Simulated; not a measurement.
For As (model structure, started from the graphite type, P6₃/mmc, No. 194, 4 atoms in the cell), PBEsol (PAW) gives:

- lattice parameter a = 4.400 Å
- c axis length = 5.401 Å

Problem. What does PBE-D3(BJ) (PAW) give for the same quantities?

Solution. 
- lattice constant a: 4.406 Å (increases by 0.1 %)
- lattice parameter c: 5.407 Å (rises by 0.1 %)

Changes are worked out from the printed values.

Unless a cell is named, each level is at its own relaxed cell (PBEsol 22.64, PBE-D3(BJ) 22.73 Å³/atom).

The program's density-functional and Hartree–Fock values are scalar-relativistic unless marked +SOC, with PAW data made under PBE.

A model structure was made by putting elements into a prototype or built by hand; it is no filed structure, need not be a known phase, and can be a saddle point held by its symmetry.
